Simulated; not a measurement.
Input file for the program: R-CCSD(T)/aug-cc-pV(D+d)Z on C2H2 (SMILES C#C). Files ending in .json are basis or fitting sets from the Basis Set Exchange.

Input:
```yaml
crystal:
  periodic: [false, false, false]
  atoms:
    - {symbol: C, position_ang: [-0.55196245, -0.41986734, 3.03449595]}
    - {symbol: C, position_ang: [0.29428695, 0.41822610, 3.16158644]}
    - {symbol: H, position_ang: [-1.30329971, -1.16464839, 2.92608398]}
    - {symbol: H, position_ang: [1.04564132, 1.16172677, 3.27835398]}
basis:
  gaussian:
    orbitals: aug-cc-pV_D+d_Z.json
magnetization: {spin_polarized: false}
correlation: {method: ccsd_t, electrons: outside_noble_gas}
scf: {lower_state_search: off}
```

The head of its log:

```
WARN dft: RAYON_NUM_THREADS=2 ignored (pool sized by the plan → 2); use --threads N
Functional definition: HF
these checks for a lower state are left out or cut short: stability, starts, cluster_reference, orbital_swaps, neighbouring_geometries, increment
integrals: 0.04 GiB planned
648 factors; integrals over basis functions are off by at most 1.0e-3 eV
mean field: 0.09 GiB planned
mean field evaluation 1: about -2089.0862 eV, gradient 2.3e1 eV
mean field evaluation 2: about -2089.0864 eV, gradient 2.3e1 eV
mean field evaluation 4: about -2090.6042 eV, gradient 1.6e0 eV
mean field evaluation 8: about -2090.6142 eV, gradient 3.5e-5 eV
mean field -2090.61415591 eV, -76.8286531604 hartree, gradient 1.6e-6 eV, S^2 0.000000; 0 other end points of the search recorded, 0 dependent functions left out
2 core orbitals not correlated
reference -2090.61415591 eV, -76.8286531604 hartree; 5, 5 occupied and 57, 57 virtual orbitals, 648 factors
```

Problem. Give the final energy of this run.

Solution. -77.1191 hartree (reference determinant -76.8287, T1 diagnostic 0.012).
